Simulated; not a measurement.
Band gap of ZrO2 (P2₁/c, No. 14) at several levels of theory

No measured value is used here.

```tsv
level (code)	value (eV)
LDA	3.59
PBE	3.71
r²SCAN+SOC	___
PBE0	6.02
```

Some entries are withheld; supply them.


- r²SCAN+SOC, value (eV): 4.20 (indirect)

Computed values are for a static lattice. Levels without +SOC have no spin–orbit coupling; where heavier elements are present it shifts gaps, mostly down, and can invert bands.  Values are at the measured cell. Cutoffs and k meshes differ between the levels. The program's density-functional and Hartree–Fock values are scalar-relativistic unless marked +SOC, with PAW data made under PBE.
